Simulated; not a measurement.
System: Al2CdS4 (I-4, No. 82). Method: LDA (plane waves, PAW).

Settings: plane-wave cutoff 500 eV, 10×10×10 k mesh, Fermi–Dirac smearing 0.05 eV, scalar-relativistic PAW data made under PBE.

Computed at the level's own relaxed cell.

Problem. Predict the volume per atom, lattice constant a, lattice parameter c and band gap.

Solution. 
volume per atom: 21.31 Å³/atom
lattice constant a: 5.442 Å
lattice parameter c: 10.074 Å
band gap: 2.88 eV (on the SCF k mesh)

Note: the volume lies 6 % below that of the published cell.

Spin–orbit coupling is not included.

Computed values are for the static lattice.

The result took around 7 core-minutes (rough).
